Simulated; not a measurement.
System: InS (Pnnm, No. 58). Method: dielectric-dependent PBEsol hybrid (plane waves, PAW).

Run with plane-wave cutoff 460 eV, 6×2×6 k mesh (along the axes of the cell as run), Fermi–Dirac smearing 0.01 eV, scalar-relativistic PAW data made under PBE.

Cell (relaxed with PBEsol):

```
CELL_PARAMETERS angstrom
      4.37957     0.00000     0.00000
      0.00000    10.67964     0.00000
      0.00000     0.00000     3.94990
ATOMIC_POSITIONS crystal
  In 0.37984 0.62010 0.50000
  In 0.62016 0.37990 0.50000
  In 0.87984 0.87990 0.00000
  In 0.12016 0.12010 0.00000
  S  0.51019 0.84961 0.50000
  S  0.48981 0.15039 0.50000
  S  0.01019 0.65039 0.00000
  S  0.98981 0.34961 0.00000
```

Question: What does this level give for the band gap, smallest direct gap on the k points sampled and direct gap at Γ?

Answer: 
- band gap: 1.28 eV
- smallest direct gap on the k points sampled: 1.97 eV
- direct gap at Γ: 2.42 eV

Note: cell and atoms aren't relaxed at this level (pressure -0.5 GPa).

Spin–orbit coupling is not included.

It cost very roughly 16 core-minutes of CPU time.
